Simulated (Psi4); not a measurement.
# CH4N (methyl amino radical): U-wB97X/def2-TZVP

What is the vertical doublet–quartet gap of CH4N (methyl amino radical) at U-wB97X/def2-TZVP? 

The calculation is run with Psi4 1.11.

### Step 1. Starting point

CH4N has 6 atoms, charge 0, and is taken as a doublet. As SMILES, `C[NH]`. The shape is that of a PBE0-D4/def2-TZVP optimisation.

Bond lengths: C1–N2 1.430 Å, C1–H3 1.101 Å, C1–H4 1.091 Å, C1–H5 1.101 Å, N2–H6 1.025 Å. Angles: C1–N2–H6 106.9°, N2–C1–H3 111.4°, N2–C1–H4 110.8°, N2–C1–H5 111.7°, H3–C1–H4 108.5°, H3–C1–H5 105.6°, H4–C1–H5 108.6°.

### Step 2. Energy and forces at U-wB97X/def2-TZVP

Contents of job.json:

```json
{
 "schema_name": "qcschema_input",
 "schema_version": 1,
 "molecule": {
  "schema_name": "qcschema_molecule",
  "schema_version": 2,
  "symbols": ["C", "N", "H", "H", "H", "H"],
  "geometry": [-0.12869035, -0.51646215, -0.44843201, -0.53706016, 0.79954312, 1.87536421, -0.50512379, 0.70581271, -2.09003709, -1.34718575, -2.17564169, -0.57390982, 1.8498529, -1.12835547, -0.64666428, 0.66820716, 2.31510348, 1.88349003],
  "molecular_charge": 0,
  "molecular_multiplicity": 2,
  "fix_symmetry": "c1"
 },
 "driver": "gradient",
 "model": {
  "method": "wb97x",
  "basis": "def2-TZVP"
 },
 "keywords": {
  "reference": "uks",
  "puream": true,
  "e_convergence": 1e-09,
  "d_convergence": 1e-08,
  "scf_type": "pk",
  "dft_radial_points": 99,
  "dft_spherical_points": 590,
  "maxiter": 100
 }
}
```

Launch:

```bash
$ psi4 --qcschema job.json -n 1 --memory 1600MB
```

stdout:

```text
[...]
  Running in c1 symmetry.
[...]
  Nuclear repulsion =   36.269361590304371
[...]
  Multiplicity = 2
[...]
  Nalpha       = 9
  Nbeta        = 8
[...]
    Number of basis functions: 86
[...]
   @UKS iter   1:   -95.06922138141624   -5.43688e-01   5.79415e-03 ADIIS/DIIS
[...]
   @UKS iter  14:   -95.19984690652851   -1.37135e-11   3.70479e-09 DIIS
[...]
   @S^2 Observed:                7.545575460E-01
[...]
    Orbital Energies [Eh]
    ---------------------
    Alpha Occupied:
       1A    -14.406871     2A    -10.279606     3A     -1.017100
       4A     -0.781133     5A     -0.587620     6A     -0.557386
       7A     -0.515534     8A     -0.397837     9A     -0.374890
    Alpha Virtual:
      10A      0.123163    11A      0.160997    12A      0.200791
      13A      0.206893    14A      0.233819    15A      0.307586
      16A      0.311434    17A      0.394611    18A      0.441604
      19A      0.477440    20A      0.481380    21A      0.492301
      22A      0.547583    23A      0.566944    24A      0.593317
      25A      0.612542    26A      0.686169    27A      0.765808
[...]
  @UKS Final Energy:   -95.19984690652851
   => Energetics <=
    Nuclear Repulsion Energy =             36.2693615903043707
    One-Electron Energy =                -199.3850102412384899
    Two-Electron Energy =                  77.3662862845865646
    DFT Exchange-Correlation Energy =      -9.4504845401809359
    Empirical Dispersion Energy =           0.0000000000000000
    VV10 Nonlocal Energy =                  0.0000000000000000
    Total Energy =                        -95.1998469065285065
[...]
 Multipole Moments:
 ------------------------------------------------------------------------------------
     Multipole            Electronic (a.u.)      Nuclear  (a.u.)        Total (a.u.)
 ------------------------------------------------------------------------------------
 L = 1.  Multiply by 2.5417464519 to convert [e a0] to [Debye]
 Dipole X            :         -0.3897923            0.8852400            0.4954477
 Dipole Y            :          0.5853617           -0.4528197            0.1325419
 Dipole Z            :          1.3711530           -1.9943435           -0.6231905
 Magnitude           :                                                    0.8070949
[...]
  -Total Gradient:
     Atom            X                  Y                   Z
    ------   -----------------  -----------------  -----------------
       1       -0.000327253179     0.001861391233     0.003173328349
       2       -0.001380875684    -0.002251787836    -0.000829812016
       3        0.000102038594     0.000229278079    -0.001154271733
       4       -0.000404440556    -0.000595459010    -0.000123543613
       5        0.000859400274    -0.000358186446    -0.000718581880
       6        0.001161346509     0.001117944552    -0.000355292646
[...]
```

The result, in JSON:

```text
{
 "driver": "gradient",
 "model": {
  "method": "wb97x",
  "basis": "def2-TZVP"
 },
 "success": true,
 "return_result": [-0.00032725317912671173, 0.0018613912326354923, 0.0031733283490461032, -0.0013808756839538139, -0.0022517878364409355, -0.0008298120161294997, 0.00010203859404895113, 0.00022927807905744058, -0.0011542717325068452, -0.00040444055642546717, -0.0005954590098876944, -0.00012354361346966596, 0.0008594002743280704, -0.000358186446037273, -0.0007185818795711549, 0.001161346508951569, 0.0011179445524429898, -0.0003552926464064927],
 "properties": {
  "calcinfo_nbasis": 86,
  "calcinfo_nmo": 86,
  "calcinfo_nalpha": 9,
  "calcinfo_nbeta": 8,
  "calcinfo_natom": 6,
  "nuclear_repulsion_energy": 36.26936159030437,
  "return_energy": -95.1998469065285,
  "return_gradient": [-0.00032725317912671173, 0.0018613912326354923, 0.0031733283490461032, -0.0013808756839538139, -0.0022517878364409355, -0.0008298120161294997, 0.00010203859404895113, 0.00022927807905744058, -0.0011542717325068452, -0.00040444055642546717, -0.0005954590098876944, -0.00012354361346966596, 0.0008594002743280704, -0.000358186446037273, -0.0007185818795711549, 0.001161346508951569, 0.0011179445524429898, -0.0003552926464064927],
  "scf_one_electron_energy": -199.3850102412385,
  "scf_two_electron_energy": 77.36628628458656,
  "scf_xc_energy": -9.450484540180936,
  "scf_dipole_moment": [0.4954476788858613, 0.13254194930403773, -0.6231905245378169],
  "scf_total_energy": -95.1998469065285,
  "scf_total_gradient": [-0.00032725317912671173, 0.0018613912326354923, 0.0031733283490461032, -0.0013808756839538139, -0.0022517878364409355, -0.0008298120161294997, 0.00010203859404895113, 0.00022927807905744058, -0.0011542717325068452, -0.00040444055642546717, -0.0005954590098876944, -0.00012354361346966596, 0.0008594002743280704, -0.000358186446037273, -0.0007185818795711549, 0.001161346508951569, 0.0011179445524429898, -0.0003552926464064927],
  "scf_iterations": 14
 }
}
```

It took 24 s on 1 thread of Intel Xeon 6975P-C (Granite Rapids), shared host; peak memory 0.78 GiB.

### Step 3. The quartet: the energy at U-wB97X/def2-TZVP

Contents of run.py:

```python
import psi4

psi4.set_memory(1600000000)
psi4.set_num_threads(1)
psi4.set_output_file('run.log', False)

mol = psi4.geometry("""
0 4
C     -0.068100    -0.273300    -0.237300
N     -0.284200     0.423100     0.992400
H     -0.267300     0.373500    -1.106000
H     -0.712900    -1.151300    -0.303700
H      0.978900    -0.597100    -0.342200
H      0.353600     1.225100     0.996700
symmetry c1
""")

psi4.set_options({
    'reference': 'uks',
    'puream': True,
    'e_convergence': 1e-09,
    'd_convergence': 1e-08,
    'scf_type': 'pk',
    'dft_radial_points': 99,
    'dft_spherical_points': 590,
    'maxiter': 100,
})

result, w = psi4.energy("wb97x/def2-TZVP", molecule=mol, return_wfn=True)
psi4.oeprop(w, "QUADRUPOLE", "LOWDIN_CHARGES", "WIBERG_LOWDIN_INDICES")
print(f'wb97x/def2-TZVP energy: {result:.10f} Eh')
```

Launch:

```bash
$ python run.py
```

run.log:

```text
[...]
  Running in c1 symmetry.
[...]
  Nuclear repulsion =   36.269361583998482
[...]
  Multiplicity = 4
[...]
  Nalpha       = 10
  Nbeta        = 7
[...]
    Number of basis functions: 86
[...]
   @UKS iter   1:   -94.83037675448985   -3.04843e-01   4.31919e-03 DIIS/ADIIS
[...]
   @UKS iter  17:   -94.92401668629813   -4.13536e-12   4.26591e-09 DIIS
[...]
   @S^2 Observed:                3.759037363E+00
[...]
    Orbital Energies [Eh]
    ---------------------
    Alpha Occupied:
       1A    -14.560389     2A    -10.345028     3A     -1.133071
       4A     -0.861000     5A     -0.695296     6A     -0.632886
       7A     -0.622426     8A     -0.537310     9A     -0.483826
      10A     -0.110637
    Alpha Virtual:
      11A      0.120527    12A      0.166853    13A      0.171301
      14A      0.180605    15A      0.262180    16A      0.274527
      17A      0.329300    18A      0.375225    19A      0.420809
      20A      0.425856    21A      0.442790    22A      0.500470
      23A      0.518076    24A      0.544129    25A      0.555763
[...]
  @UKS Final Energy:   -94.92401668629813
   => Energetics <=
    Nuclear Repulsion Energy =             36.2693615839984815
    One-Electron Energy =                -197.7210775541408054
    Two-Electron Energy =                  75.8931975740079707
    DFT Exchange-Correlation Energy =      -9.3654982901637922
    Empirical Dispersion Energy =           0.0000000000000000
    VV10 Nonlocal Energy =                  0.0000000000000000
    Total Energy =                        -94.9240166862981312
[...]
 Multipole Moments:
 ------------------------------------------------------------------------------------
     Multipole            Electronic (a.u.)      Nuclear  (a.u.)        Total (a.u.)
 ------------------------------------------------------------------------------------
 L = 1.  Multiply by 2.5417464519 to convert [e a0] to [Debye]
 Dipole X            :         -1.7083472            0.8852400           -0.8231072
 Dipole Y            :         -0.9740464           -0.4528197           -1.4268661
 Dipole Z            :          1.4861393           -1.9943435           -0.5082042
 Magnitude           :                                                    1.7238689
 L = 2.  Multiply by 1.3450342976 to convert [e a0^2] to [Debye ang]
 Quadrupole XX       :        -20.4768866            7.2239270          -13.2529596
 Quadrupole XY       :         -2.3863623           -0.0927882           -2.4791506
[...]
```

The script printed:

```text
wb97x/def2-TZVP energy: -94.9240166863 Eh
```

Wall time 25 s (1 thread of Intel Xeon 6975P-C (Granite Rapids), shared host); peak memory 0.78 GiB.

### Step 4. Results

At U-wB97X/def2-TZVP:

```
                                        quantity         value
                           doublet: total energy  -95.19985 Eh
                          doublet: dipole moment        2.05 D
     doublet: HOMO energy (highest over α and β)     -10.20 eV
      doublet: LUMO energy (lowest over α and β)       0.16 eV
                                   doublet: ⟨S²⟩         0.755
               doublet: largest force on an atom    0.190 eV/Å
                           quartet: total energy  -94.92402 Eh
                          quartet: dipole moment        4.38 D
     quartet: HOMO energy (highest over α and β)      -3.01 eV
                                   quartet: ⟨S²⟩         3.759
vertical energy of the quartet above the doublet      7.506 eV
```

At this shape the quartet lies 7.51 eV (173 kcal/mol) above the doublet.
